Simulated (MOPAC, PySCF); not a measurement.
C$_{6}$H$_{6}$, SMILES `c1ccccc1`, neutral singlet in the gas phase. 

Z-matrix (Å, degrees):
```
C
H 1 1.0842
C 1 1.3875 2 120.00
H 3 1.0842 1 120.00 2 0.00
C 3 1.3875 4 120.00 1 180.00
H 5 1.0842 3 120.00 4 0.00
C 1 1.3875 2 120.00 3 180.00
H 7 1.0842 1 120.00 2 0.00
C 7 1.3875 8 120.00 1 180.00
H 9 1.0842 7 120.00 8 0.00
C 9 1.3875 10 120.00 7 180.00
H 11 1.0842 9 120.00 10 0.00
```
Charge 0, spin multiplicity 1.

All levels are single points at this geometry (PBE0-D4/def2-TZVP); Pople sets use spherical d functions. Orbital energies aren't observables, and empty levels follow the basis.

PBE0-D4/def2-TZVP in PySCF gives gap (eV) = 7.12.

Q: Estimate the gap (eV) from each of these levels: B3LYP/3-21G in PySCF; B3LYP/6-311+G** in PySCF; B3LYP/6-31G* in PySCF; BP86/6-31G* in PySCF; M06-2X/6-31G* in PySCF; SVWN5/6-31G* in PySCF; HF/3-21G in PySCF; AM1 in MOPAC.

A: 
| level | gap (eV) |
|---|---|
| B3LYP/3-21G in PySCF | 7.07 |
| B3LYP/6-311+G** in PySCF | 6.66 |
| B3LYP/6-31G* in PySCF | 6.89 |
| BP86/6-31G* in PySCF | 5.33 |
| M06-2X/6-31G* in PySCF | 9.28 |
| SVWN5/6-31G* in PySCF | 5.31 |
| HF/3-21G in PySCF | 13.31 |
| AM1 in MOPAC | 10.28 |
